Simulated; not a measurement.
Results of r²SCAN (plane waves, PAW) for hcp Be.

Settings: plane-wave cutoff 600 eV, 30×30×18 k mesh (along the axes of the cell as run), Fermi–Dirac smearing of the program's default width, scalar-relativistic PAW data made under PBE.

Computed at the level's own relaxed cell.

Hill averages of the elastic tensor: K = 124.5 GPa, G = 172.8 GPa. Volume 7.908 Å³/atom, mean atomic mass 9.012 u.

Problem. Work out the density, the sound velocities of a polycrystal and the elastic Debye temperature, and Pugh's ratio at this level.

Solution. ρ = 1.66054 × 9.012/7.908 = 1.892 g/cm³. v_l = √[(K + 4G/3)/ρ] = 13.696 km/s and v_t = √(G/ρ) = 9.557 km/s. The mean follows from 3/v_m³ = 1/v_l³ + 2/v_t³: v_m = 10.383 km/s. Θ_D = (ħ/k_B) v_m (6π²/V)^(1/3) = 76.38 K Å s/km × 10.383 × 1.9564 Å⁻¹ = 1552 K, counting all atoms of the cell. K/G = 0.72, to be set beside Pugh's rough bound of 1.75 between brittle and ductile metals.

The program is a quantum-chemistry and plane-wave code.
